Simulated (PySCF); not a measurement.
Input file for PySCF: U-B3LYP/6-31G* on Si2H6 (SMILES [SiH3][SiH3]), a point of a bond scan (R = 4.103 Å).

```python
from pyscf import gto, scf, dft, mp
from pyscf.data.elements import chemcore

mol = gto.M(
    atom='''
    Si   -1.16818991    0.09529470   -0.01499423
    Si    2.92047477   -0.23823675    0.03748558
    H    -1.74824247   -0.84295055   -1.00657633
    H    -1.56707583    1.47655437   -0.37970226
    H    -1.72749062   -0.22223836    1.32155194
    H     3.31936070   -1.61949642    0.40219361
    H     3.50052734    0.70000850    1.02906767
    H     3.47977549    0.07929631   -1.29906060
    ''',
    basis='6-31g*',
    cart=True,
    charge=0, spin=0, verbose=3, max_memory=1800)
mf = dft.UKS(mol, xc='b3lyp')
mf.conv_tol = 1e-8
mf.max_cycle = 100
mf.init_guess_breaksym = True
mf.kernel()
if not mf.converged:
    mf = mf.newton().run(mf.mo_coeff, mf.mo_occ)
for _ in range(4):
    mo, _, stable, _ = mf.stability(return_status=True)
    if stable:
        break
    mf.kernel(mf.make_rdm1(mo, mf.mo_occ))
```

Output:

```
converged SCF energy = -582.46775477068  <S^2> = 3.5921488e-11  2S+1 = 1
<class 'pyscf.dft.uks.UKS'> wavefunction is stable in the internal stability analysis
```

The run converged.

Cost: roughly 22 core-seconds.
